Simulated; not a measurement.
System: C6H13 (charge 0, doublet). It need not be the lowest isomer of its formula. SMILES: C[CH]C(C)CC
Structure (B3LYP-D3(BJ)/def2-TZVP minimum search):
```
C
H 1 1.1001
C 1 1.4929 2 107.89
H 3 1.0849 1 118.16 2 147.11
C 3 1.4855 4 118.67 1 -167.12
H 5 1.0918 3 111.80 4 -32.94
H 5 1.0946 6 108.21 3 123.07
H 5 1.1012 6 106.49 7 113.87
C 1 1.5355 2 107.88 3 120.12
H 9 1.0935 1 108.15 2 -67.18
H 9 1.0957 10 106.21 1 116.39
C 9 1.5261 10 109.18 11 118.16
H 12 1.0909 9 112.02 10 -173.90
H 12 1.0915 13 107.41 9 -122.00
H 12 1.0931 13 107.68 14 -115.67
C 1 1.5433 2 106.74 3 -119.41
H 16 1.0907 1 110.94 2 63.14
H 16 1.0911 17 107.65 1 122.25
H 16 1.0928 17 107.97 18 116.67
```
Charge 0, spin multiplicity 2.


Wanted: enthalpy of formation at 298 K (from the atomisation energy, B3LYP-D3(BJ)/def2-TZVP harmonic zero-point and thermal terms from the program, and the atoms' enthalpies of formation in the G2/97 table; no spin-orbit terms, and no core term in the frozen-core levels), in kJ/mol. Correlated levels leave the core frozen unless marked. UHF or UKS for open shells. Spin-orbit coupling is left out. No relativistic terms. The coupled-cluster limit lacks core correlation, which all-electron functionals hold. CBS marks a two-point X^-3 extrapolation of the correlation energy; Hartree-Fock from the larger set. [CCSD(T)-MP2]/basis is that difference in the basis named.

```
level                                                     program  enthalpy of formation at 298 K (kJ/mol)  minus last row
-------------------------------------------------  --------------  ---------------------------------------  --------------
HF/cc-pVDZ                                                unnamed                                   1863.6          1831.0
B2GP-PLYP-D4/def2-TZVPD                           unnamed + dftd4                                    119.9            87.3
B2GP-PLYP/def2-TZVPD                                      unnamed                                    135.4           102.8
MP2/6-31G                                                 unnamed                                    957.6           925.0
CCSD(T)/6-31G                                             unnamed                                    937.0           904.4
CCSD(T) with core electrons/cc-pwCVTZ                     unnamed                                    154.9           122.3
RI-MP2/CBS(cc-pVTZ,cc-pVQZ)+[CCSD(T)-MP2]/cc-pVTZ         unnamed                                     32.6             0.0
```
